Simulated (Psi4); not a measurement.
# ROMP2/CBS (density fitting, density fitting for correlation, extrapolation mp2/cc-pv[tq]z) run of CH3O (SMILES C[O]), part 2 of 2

Psi4 1.11. Earlier steps stand in the parts before.

## Step 3: The distorted shape

input.in

```
memory 1600 mb

molecule mol {
  0 2
  C
  O 1 1.355081
  H 1 1.108167 2 105.31846
  H 1 2.7499 3 106.18172 2 120.63149
  H 1 1.100068 3 106.16284 2 -120.61726
}

set reference rohf
set freeze_core true

energy('mp2/cc-pv[tq]z')
```

The run is started by

```
$ psi4 input.in input.out -n 1
```

input.out:

```text
Psi4 1.11 release

  //>>>>>>>>>>>>>>>>>>>>>>>>>>>>>>>>>>>//
  //          CBS Computations         //
  //<<<<<<<<<<<<<<<<<<<<<<<<<<<<<<<<<<<//

    -----------------------------------------------------------------------
                               Psi4 1.11 release

    h
    h
    h

    -----------------------------------------------------------------------

    Memory:     1.5 GiB
    Threads:    1
                ecpint, einsums, f̶o̶r̶t̶e̶, gauxc, gcp, g̶d̶m̶a̶, geometric, g̶p̶u̶_̶d̶f̶c̶c̶,
                i̶n̶t̶e̶g̶r̶a̶t̶o̶r̶x̶x̶, i̶p̶i̶, libefp, m̶d̶i̶, m̶p̶2̶d̶, m̶r̶c̶c̶, ooo,
                o̶p̶e̶n̶f̶e̶r̶m̶i̶o̶n̶p̶s̶i̶4̶, pcmsolver, p̶s̶i̶4̶f̶o̶c̶k̶c̶i̶, p̶s̶i̶x̶a̶s̶,
                p̶y̶e̶i̶n̶s̶u̶m̶s̶, r̶e̶s̶p̶, s̶i̶m̶i̶n̶t̶, s̶n̶s̶m̶p̶2̶,
                v̶2̶r̶d̶m̶_̶c̶a̶s̶s̶c̶f̶

    SCF Algorithm Type (re)set to DF.

   => Loading Basis Set <=

    Name: CC-PVQZ
    Role: ORBITAL
    Keyword: BASIS

         ---------------------------------------------------------
                                   SCF
                             ROHF Reference
                        1 Threads,   1525 MiB Core
         ---------------------------------------------------------

  ==> Geometry <==

    Molecular point group: c1
    Full point group: C1

    Geometry (in Bohr), charge = 0, multiplicity = 2:

       Center              X                  Y                   Z               Mass
    ------------   -----------------  -----------------  -----------------  -----------------
         C            0.083697075999     0.028447997922    -1.208336770555    12.000000000000
         O            0.083697075999     0.028447997922     1.352395197257    15.994914619570
         H            0.083697075999     2.048180539389    -1.761572564910     1.007825032230
         H           -4.210597495389    -2.040075350369    -3.278230249190     1.007825032230
         H            1.802000340941    -0.798320997774    -2.036231455061     1.007825032230

  Running in c1 symmetry.

  Rotational constants: A =      2.21021  B =      0.81707  C =      0.67059 [cm^-1]
  Rotational constants: A =  66260.34032  B =  24495.22278  C =  20103.63664 [MHz]
  Nuclear repulsion =   31.690094835623331

  Charge       = 0
  Multiplicity = 2
  Electrons    = 17
  Nalpha       = 9
  Nbeta        = 8

  ==> Algorithm <==

  SCF Algorithm Type is DF.
  DIIS enabled.
  MOM disabled.
  Fractional occupation disabled.
  Guess Type is SAD.
  Energy threshold   = 1.00e-08
  Density threshold  = 1.00e-08
  Integral threshold = 1.00e-12

  ==> Primary Basis <==

  Basis Set: CC-PVQZ
    Blend: CC-PVQZ
    Number of shells: 60
    Number of basis functions: 200
    Number of Cartesian functions: 245
    Spherical Harmonics?: true
    Max angular momentum: 4

   => Loading Basis Set <=

    Name: (CC-PVQZ AUX)
    Role: JKFIT
    Keyword: DF_BASIS_SCF

  ==> Integral Setup <==

  DFHelper Memory: AOs need 0.116 GiB; user supplied 1.118 GiB.
  SCF_SUBTYPE=INCORE selected. In-core MEM_DF algorithm will be used.
  Using in-core AOs.

  ==> MemDFJK: Density-Fitted J/K Matrices <==

    J tasked:                   Yes
    K tasked:                   Yes
    wK tasked:                   No
    Memory [MiB]:              1144
    Algorithm:                 Core
    Schwarz Cutoff:           1E-12
    Mask sparsity (%):       3.5500
    Fitting Condition:        1E-10

   => Auxiliary Basis Set <=

  Basis Set: (CC-PVQZ AUX)
    Blend: CC-PVQZ-JKFIT
    Number of shells: 95
    Number of basis functions: 365
    Number of Cartesian functions: 482
    Spherical Harmonics?: true
    Max angular momentum: 5

  Minimum eigenvalue in the overlap matrix is 2.5177910353E-04.
  Reciprocal condition number of the overlap matrix is 3.7113082639E-05.
    Using symmetric orthogonalization.

  ==> Pre-Iterations <==

  SCF Guess: Superposition of Atomic Densities via on-the-fly atomic UHF (no occupation information).

   -------------------------
    Irrep   Nso     Nmo
   -------------------------
     A        200     200
   -------------------------
    Total     200     200
   -------------------------

  ==> Iterations <==

                           Total Energy        Delta E     RMS |[F,P]|

   @DF-ROHF iter SAD:  -113.25336404760405   -1.13253e+02   0.00000e+00
   @DF-ROHF iter   1:  -114.02742992156955   -7.74066e-01   2.03143e-03 DIIS
   @DF-ROHF iter   2:  -113.55799535804719    4.69435e-01   4.11986e-03 DIIS
   @DF-ROHF iter   3:  -114.28338205759904   -7.25387e-01   7.64019e-04 DIIS
   @DF-ROHF iter   4:  -114.32160562673728   -3.82236e-02   3.00429e-04 DIIS
   @DF-ROHF iter   5:  -114.32621750120872   -4.61187e-03   1.32913e-04 DIIS
   @DF-ROHF iter   6:  -114.32717794903063   -9.60448e-04   4.02162e-05 DIIS
   @DF-ROHF iter   7:  -114.32733137155729   -1.53423e-04   1.80384e-05 DIIS
   @DF-ROHF iter   8:  -114.32736737521053   -3.60037e-05   1.38013e-05 DIIS
   @DF-ROHF iter   9:  -114.32738196253241   -1.45873e-05   6.47789e-06 DIIS
   @DF-ROHF iter  10:  -114.32738472908351   -2.76655e-06   1.40286e-06 DIIS
   @DF-ROHF iter  11:  -114.32738489084475   -1.61761e-07   4.11358e-07 DIIS
   @DF-ROHF iter  12:  -114.32738491866287   -2.78181e-08   2.76917e-07 DIIS
   @DF-ROHF iter  13:  -114.32738493972043   -2.10576e-08   1.78152e-07 DIIS
   @DF-ROHF iter  14:  -114.32738495443861   -1.47182e-08   8.60719e-08 DIIS
   @DF-ROHF iter  15:  -114.32738495760780   -3.16919e-09   3.50976e-08 DIIS
   @DF-ROHF iter  16:  -114.32738495801446   -4.06658e-10   1.68404e-08 DIIS
   @DF-ROHF iter  17:  -114.32738495809635   -8.18829e-11   9.11221e-09 DIIS
  Energy and wave function converged.

  ==> Post-Iterations <==

[... 21 lines left out ...]
    Final Occupation by Irrep:
[... 6 lines left out ...]
  @DF-ROHF Final Energy:  -114.32738495809635
[... 3 lines left out ...]
    Nuclear Repulsion Energy =             31.6900948356233307
    One-Electron Energy =                -218.7426517403104640
    Two-Electron Energy =                  72.7251719465907911
    Total Energy =                       -114.3273849580963315
[... 14 lines left out ...]
 Dipole X            :          1.3560643           -1.1531410            0.2029232
 Dipole Y            :          0.5084313           -0.3919438            0.1164875
 Dipole Z            :          2.3777296           -3.5068933           -1.1291637
[... 34 lines left out ...]
	 Reference Energy          =    -114.3273849580963457 [Eh]
	 Singles Energy            =      -0.0000424081561106 [Eh]
	 Same-Spin Energy          =      -0.1056520347397607 [Eh]
	 Opposite-Spin Energy      =      -0.3458607959042345 [Eh]
	 Correlation Energy        =      -0.4515552388001057 [Eh]
	 Total Energy              =    -114.7789401968964569 [Eh]
[... 5 lines left out ...]
	 SCS Same-Spin Energy      =      -0.0352173449132536 [Eh]
	 SCS Opposite-Spin Energy  =      -0.4150329550850814 [Eh]
	 SCS Correlation Energy    =      -0.4502927081544456 [Eh]
	 SCS Total Energy          =    -114.7776776662507956 [Eh]
[... 136 lines left out ...]
                           Total Energy        Delta E     RMS |[F,P]|
[... 1 line left out ...]
   @DF-ROHF iter SAD:  -113.25353203433390   -1.13254e+02   0.00000e+00
   @DF-ROHF iter   1:  -114.02980924548670   -7.76277e-01   3.92454e-03 DIIS
   @DF-ROHF iter   2:  -113.58511500569078    4.44694e-01   7.88993e-03 DIIS
   @DF-ROHF iter   3:  -114.27442381984748   -6.89309e-01   1.49982e-03 DIIS
   @DF-ROHF iter   4:  -114.31267971952472   -3.82559e-02   6.03385e-04 DIIS
   @DF-ROHF iter   5:  -114.31731975750021   -4.64004e-03   2.65093e-04 DIIS
   @DF-ROHF iter   6:  -114.31837184049296   -1.05208e-03   7.60925e-05 DIIS
   @DF-ROHF iter   7:  -114.31852163739366   -1.49797e-04   3.78411e-05 DIIS
   @DF-ROHF iter   8:  -114.31856190957863   -4.02722e-05   2.88120e-05 DIIS
   @DF-ROHF iter   9:  -114.31857739054230   -1.54810e-05   1.27400e-05 DIIS
   @DF-ROHF iter  10:  -114.31858000785819   -2.61732e-06   2.53009e-06 DIIS
   @DF-ROHF iter  11:  -114.31858015302218   -1.45164e-07   8.36260e-07 DIIS
   @DF-ROHF iter  12:  -114.31858018346536   -3.04432e-08   5.72756e-07 DIIS
   @DF-ROHF iter  13:  -114.31858020836465   -2.48993e-08   3.65271e-07 DIIS
   @DF-ROHF iter  14:  -114.31858022577562   -1.74110e-08   1.54850e-07 DIIS
   @DF-ROHF iter  15:  -114.31858022833551   -2.55989e-09   6.38457e-08 DIIS
   @DF-ROHF iter  16:  -114.31858022866537   -3.29862e-10   3.30813e-08 DIIS
   @DF-ROHF iter  17:  -114.31858022875362   -8.82494e-11   1.52851e-08 DIIS
   @DF-ROHF iter  18:  -114.31858022876857   -1.49498e-11   4.18301e-09 DIIS
  Energy and wave function converged.

  ==> Post-Iterations <==

    Orbital Energies [Eh]
    ---------------------

    Doubly Occupied:

       1A    -20.599215     2A    -11.355480     3A     -1.332254
       4A     -0.885493     5A     -0.658688     6A     -0.608212
       7A     -0.485649     8A     -0.453201

    Singly Occupied:

       9A     -0.198543

    Virtual:

      10A      0.047989    11A      0.151122    12A      0.204234
      13A      0.255412    14A      0.379555    15A      0.396270
      16A      0.463002    17A      0.520904    18A      0.575327
[... 27 lines of this table left out ...]
     100A      7.452602   101A      9.954805   102A     11.954109

    Final Occupation by Irrep:
              A
    DOCC [     8 ]
    SOCC [     1 ]
    NA   [     9 ]
    NB   [     8 ]

  @DF-ROHF Final Energy:  -114.31858022876857

   => Energetics <=

    Nuclear Repulsion Energy =             31.6900948356233307
    One-Electron Energy =                -218.7511063936225355
    Two-Electron Energy =                  72.7424313292306408
    Total Energy =                       -114.3185802287685533

Computation Completed

Properties will be evaluated at   0.000000,   0.000000,   0.000000 [a0]

Properties computed using the SCF density matrix

 Multipole Moments:

 ------------------------------------------------------------------------------------
     Multipole            Electronic (a.u.)      Nuclear  (a.u.)        Total (a.u.)
 ------------------------------------------------------------------------------------

 L = 1.  Multiply by 2.5417464519 to convert [e a0] to [Debye]
 Dipole X            :          1.3596507           -1.1531410            0.2065097
 Dipole Y            :          0.5096947           -0.3919438            0.1177509
 Dipole Z            :          2.3942560           -3.5068933           -1.1126373
 Magnitude           :                                                    1.1377492

 ------------------------------------------------------------------------------------

	total time  =          1 seconds =       0.02 minutes

  //>>>>>>>>>>>>>>>>>>>>>>>>>>>>>>>>>>>//
  //               DFMP2               //
  //<<<<<<<<<<<<<<<<<<<<<<<<<<<<<<<<<<<//

   => Loading Basis Set <=

    Name: (CC-PVTZ AUX)
    Role: RIFIT
    Keyword: DF_BASIS_MP2

	 --------------------------------------------------------
	                          DF-MP2
	      2nd-Order Density-Fitted Moller-Plesset Theory
	          ROHF-MBPT(2) Wavefunction,   1 Threads

	 --------------------------------------------------------

	 --------------------------------------------------------
	                 NBF =   102, NAUX =   252
	 --------------------------------------------------------
	   CLASS    FOCC     OCC    AOCC    AVIR     VIR    FVIR
	   ALPHA       2       9       7      93      93       0
	    BETA       2       8       6      94      94       0
	 --------------------------------------------------------

	-----------------------------------------------------------
	 ==================> DF-MP2 Energies <====================
	-----------------------------------------------------------
	 Reference Energy          =    -114.3185802287685675 [Eh]
	 Singles Energy            =      -0.0000424501064018 [Eh]
	 Same-Spin Energy          =      -0.1014984173104044 [Eh]
	 Opposite-Spin Energy      =      -0.3212003464427275 [Eh]
	 Correlation Energy        =      -0.4227412138595336 [Eh]
	 Total Energy              =    -114.7413214426281058 [Eh]
	-----------------------------------------------------------
	 ================> DF-SCS-MP2 Energies <==================
	-----------------------------------------------------------
	 SCS Same-Spin Scale       =       0.3333333333333333 [-]
	 SCS Opposite-Spin Scale   =       1.2000000000000000 [-]
	 SCS Same-Spin Energy      =      -0.0338328057701348 [Eh]
	 SCS Opposite-Spin Energy  =      -0.3854404157312730 [Eh]
	 SCS Correlation Energy    =      -0.4193156716078095 [Eh]
	 SCS Total Energy          =    -114.7378959003763725 [Eh]
	-----------------------------------------------------------

	total time  =          0 seconds =       0.00 minutes

    Psi4 run time: 0:00:00.72

  //>>>>>>>>>>>>>>>>>>>>>>>>>>>>>>>>>>>//
  //            CBS Results            //
  //<<<<<<<<<<<<<<<<<<<<<<<<<<<<<<<<<<<//

   ==> Components <==

  ---------------------------------------------------------------------------------------------------------
                          Method / Basis                      Rqd      Energy [Eh]   Variable
  ---------------------------------------------------------------------------------------------------------
                              hf / cc-pvtz                     *     -114.31858023   HF TOTAL ENERGY
                             mp2 / cc-pvtz                     *     -114.74132144   MP2 TOTAL ENERGY
                              hf / cc-pvqz                     *     -114.32738496   HF TOTAL ENERGY
                             mp2 / cc-pvqz                     *     -114.77894020   MP2 TOTAL ENERGY
  ---------------------------------------------------------------------------------------------------------

   ==> Stages <==

  ---------------------------------------------------------------------------------------------------------
      Stage               Method / Basis                       Wt      Energy [Eh]   Scheme
  ---------------------------------------------------------------------------------------------------------
        scf                   hf / cc-pvqz                      1    -114.32738496   xtpl_highest_1
       corl                  mp2 / cc-pv[tq]z                   1    -114.80639172   corl_xtpl_helgaker_2
       corl                   hf / cc-pv[tq]z                  -1    -114.33381003   corl_xtpl_helgaker_2
  ---------------------------------------------------------------------------------------------------------

   ==> CBS <==

  ---------------------------------------------------------------------------------------------------------
      Stage               Method / Basis                               Energy [Eh]   Scheme
  ---------------------------------------------------------------------------------------------------------
        scf                   hf / cc-pvqz                           -114.32738496   xtpl_highest_1
       corl                  mp2 / cc-pv[tq]z                          -0.47258169   corl_xtpl_helgaker_2
      total                  CBS                                     -114.79996665
  ---------------------------------------------------------------------------------------------------------

    Psi4 run time: 0:00:05.59
```

It took 6.9 s on 1 thread of Intel Xeon Platinum 8488C (Sapphire Rapids), shared host; peak memory 0.34 GiB.

## Step 4: What came out

This closing draws on all 2 parts.

Level: ROMP2/CBS (density fitting, density fitting for correlation, extrapolation mp2/cc-pv[tq]z).

```
                                                         quantity          value
                                        first shape: total energy  -114.89292 Eh
                                  first shape: correlation energy     -424.5 mEh
                                    distorted shape: total energy  -114.79997 Eh
                              distorted shape: correlation energy     -472.6 mEh
energy change with the C1–H4 bond stretched from 1.100 to 2.750 Å       2.529 eV
```

With the C1–H4 bond stretched from 1.100 to 2.750 Å the energy rises by 2.53 eV (244 kJ/mol). The first shape isn't relaxed at this level, so the change isn't measured from a minimum.
